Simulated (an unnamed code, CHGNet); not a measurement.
For α-phase B, the machine-learned potential CHGNet-r²SCAN (trained on r²SCAN data) gives:

```
Quantity               Value
------------------  --------
lattice constant a   4.919 Å
c axis length       12.562 Å
```

### Question
What does r²SCAN in the unnamed code (plane waves, PAW) give for the same quantities?

### Answer

- lattice constant a: 4.899 Å (drops by 0.4 %)
- lattice parameter c: 12.512 Å (drops by 0.4 %)

Changes are worked out from the printed values.

Unless a cell is named, each level is at its own relaxed cell (CHGNet-r²SCAN 7.31, r²SCAN 7.22 Å³/atom).

The unnamed code's density-functional and Hartree–Fock values are scalar-relativistic unless marked +SOC, with PAW data made under PBE.

The unnamed code is an electronic-structure program.
